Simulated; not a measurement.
The input, for the program:

```yaml
crystal:
  periodic: [false, false, false]
  atoms:
    - {symbol: Co, position_ang: [0.000000, 0.000000, 0.000000]}
    - {symbol: F, position_ang: [0.000000, 0.000000, 1.746400]}
basis:
  gaussian: {orbitals: def2-SVP}
magnetization: {spin_polarized: false, initial_magnetization: 4}
correlation: {method: fic_mrcisd_q, electrons: outside_noble_gas}
output: {forces: true}
```

```sh
$ dft run in.yaml --threads 1 --pin off --events-out ev --progress --plain --max-ram 2393MiB
```

(1) One thing in this input was set wrong on purpose, beside settings that are merely unusual. What is the gravest fault, and what does the program do?

Results:

(1) Method needs an active space. How the run ends: refused.
```
Error: this correlation method needs an active space: name one as the reference
```

Time and hardware: the CCSD(T)/def2-SVP run behind this (2 atoms in its input) lasted 0.03 s of wall time on one thread of Arm Neoverse V2. The host was shared, so the time is rough. The program was a development build.
